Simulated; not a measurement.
Job for the program: R-CCSD(T)/cc-pVDZ on CHN (SMILES C#N).

Input:
```yaml
crystal:
  periodic: [false, false, false]
  atoms:
    - {symbol: C, position_ang: [-0.02648390, -0.00000000, -0.00000000]}
    - {symbol: N, position_ang: [1.11968733, 0.00000000, 0.00000000]}
    - {symbol: H, position_ang: [-1.09320343, 0.00000000, 0.00000000]}
basis:
  gaussian:
    orbitals: cc-pVDZ
magnetization: {spin_polarized: false}
correlation: {method: ccsd_t, electrons: outside_noble_gas}
scf: {lower_state_search: off}
```

The head of its log:

```
WARN dft: RAYON_NUM_THREADS=1 ignored (pool sized by the plan → 1); use --threads N
Functional definition: HF
these checks for a lower state are left out or cut short: stability, starts, cluster_reference, orbital_swaps, neighbouring_geometries, increment
integrals: 0.01 GiB planned
313 factors; integrals over basis functions are off by at most 1.3e-3 eV
mean field: 0.05 GiB planned
mean field evaluation 1: about -2525.7553 eV, gradient 2.6e1 eV
mean field evaluation 2: about -2525.7573 eV, gradient 2.6e1 eV
mean field evaluation 4: about -2527.4721 eV, gradient 2.3e0 eV
mean field evaluation 8: about -2527.4978 eV, gradient 1.1e-4 eV
mean field -2527.49778163 eV, -92.8838302755 hartree, gradient 1.9e-6 eV, S^2 0.000000; 0 other end points of the search recorded, 0 dependent functions left out
2 core orbitals not correlated
reference -2527.49778163 eV, -92.8838302755 hartree; 5, 5 occupied and 26, 26 virtual orbitals, 313 factors
```

**Question.** Predict the final total energy.

**Answer.** -93.1875 hartree (reference determinant -92.8838, T1 diagnostic 0.013).
